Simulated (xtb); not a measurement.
xtb input:

```bash
xtb mol.xyz --gfn 2 --ohess tight --chrg -1 --uhf 1
```
mol.xyz:
```
6

C     -0.33612260     0.04370163     0.03105195
O      0.88149844    -0.45275645    -0.35512860
H     -0.53086916    -0.11674630     1.07438747
H     -1.04989613    -0.62795650    -0.45499190
H     -0.54188495     1.05905001    -0.23874235
H      1.59358692     0.07153466     0.03750854
```

Q: Predict the final energy.

A: -8.30010 Eh (GFN2-xTB). The methanol radical anion does not stay intact in this optimisation: the O–H bond breaks, and the energy is that of the resulting CH3O···H anion complex.
